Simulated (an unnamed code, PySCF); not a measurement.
Gas-phase reaction (SMILES): CCOC -> C[O] + [CH2]C; the C-O bond at the site shown breaks (other sites are not compared here).

Structures are relaxed separately at B3LYP-D3(BJ)/def2-TZVP in the unnamed code, one conformer each, not searched for the lowest. Cores are frozen in the correlated levels unless marked. Open shells are spin-unrestricted. Spin-orbit coupling is left out. Non-relativistic. Basis-set limits of correlation are two-point, X^-3; Hartree-Fock from the larger set. [CCSD(T)-MP2]/basis is that difference in the basis named. Thermal terms are rigid-rotor harmonic-oscillator values from B3LYP-D3(BJ) frequencies (PySCF) at 298.15 K and 1 atm. 1 Eh = 627.5095 kcal/mol. Electronic entropy comes from spin alone.

```tsv
species	E, RI-MP2/CBS(cc-pVTZ,cc-pVQZ)+[CCSD(T)-MP2]/cc-pVTZ (unnamed code) (Eh)	E, r2SCAN-D4/def2-TZVPD (unnamed code + dftd4) (Eh)	H - E (Eh)	G - E (Eh)
CCOC	-194.12481	-194.30304	0.11428	0.07998
C[O]	-114.93260	-115.03772	0.04008	0.01316
[CH2]C	-79.04361	-79.13460	0.06403	0.03493
```

Problem. Work out ΔE and ΔH, ΔG, ΔS and the equilibrium constant at 298.15 K at the first level, then ΔH at the second.

Solution. 
1. ΔE = [(-114.93260) + (-79.04361)] - [(-194.12481)] = 0.14860 Eh = 93.2 kcal/mol at RI-MP2/CBS(cc-pVTZ,cc-pVQZ)+[CCSD(T)-MP2]/cc-pVTZ.
2. The terms H - E add up to -0.01017 Eh, so ΔH = (0.14860 + (-0.01017))×627.5095 = 86.9 kcal/mol.
3. The terms G - E add up to -0.03189 Eh, so ΔG = 73.2 kcal/mol, and ΔS = (-0.01017 - (-0.03189))×627509.5/298.15 = 45.7 cal/(mol K).
4. log10 K = -ΔG/(RT ln 10) = -53.7, with RT ln 10 = 1.3642 kcal/mol.
5. With ΔH and ΔS taken as constant, ΔG changes sign near ΔH/ΔS = 1900 K, a rough figure that leaves out heat capacities.
6. At r2SCAN-D4/def2-TZVPD the same steps give ΔE = 82.0 and ΔH = 75.6 kcal/mol, a shift of -11.3 from the first level.
7. Tabulated enthalpies of formation (CCOC -51.7 kcal/mol, G2/97 table; C[O] 4.1 kcal/mol, G2/97 table; [CH2]C 28.9 kcal/mol, G2/97 table) give ΔH = 84.7, so the errors are +2.2 and -9.1 kcal/mol; the tables hold anharmonic motion, scalar relativity, spin-orbit effects, and any other conformers, which both levels lack, and core correlation, which the frozen-core level lacks. G2/97 and CRC values are older and not checked against later work.
